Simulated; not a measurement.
Input file:

```yaml
crystal:
  periodic: [false, false, false]
  atoms:
    - {symbol: F, position_ang: [0.002337, -0.313170, 2.355946]}
    - {symbol: Ga, position_ang: [0.001504, -0.339193, 0.615325]}
    - {symbol: P, position_ang: [0.049468, -0.357240, -1.560884]}
    - {symbol: H, position_ang: [-0.053309, 1.009602, -1.410387]}
basis:
  gaussian: {orbitals: cc-pVDZ, fitting: {mean_field: def2-universal-jkfit}}
magnetization: {spin_polarized: false}
correlation: {method: mp2, electrons: outside_noble_gas}
accuracy: high
scf: {lower_state_search: off}
```

```sh
$ dft run in.yaml --threads 1 --pin off --events-out ev --progress --plain --max-ram 2393MiB
```

Question: Roughly how long does this take on 1 thread of Arm Neoverse V2, shared host, and how much host memory?

Answer: 0.33 s wall and 0.09 GiB.

```
these checks for a lower state are left out or cut short: stability, starts, cluster_reference, orbital_swaps, neighbouring_geometries, increment
489 factors; integrals over basis functions are off by at most 3.5e-1 eV
mean field evaluation 1: about -64325.5364 eV, gradient 2.9e1 eV
mean field evaluation 2: about -64326.7251 eV, gradient 2.1e1 eV
mean field evaluation 4: about -64327.4280 eV, gradient 8.1e-1 eV
mean field evaluation 8: about -64327.4370 eV, gradient 2.9e-8 eV
mean field -64327.43702356 eV, -2363.9897079129 hartree, gradient 2.9e-8 eV, S^2 0.000000; 0 other end points of the search recorded, 0 dependent functions left out
20 core orbitals not correlated, not the lowest: weight in the atoms' cores, before any rotation towards them, 0.950 or more for the frozen orbitals, at most 0.045 for the correlated occupied ones
reference -64327.43702356 eV, -2363.9897079129 hartree; 8, 8 occupied and 36, 36 virtual orbitals, 489 factors
second order -9.88693996 eV of doubles, -0.00000000 eV of singles
Total energy: -64337.32396352 eV, -2364.3530462549 hartree
Checks for a lower state left out: stability, starts, cluster_reference, orbital_swaps, neighbouring_geometries, increment
```
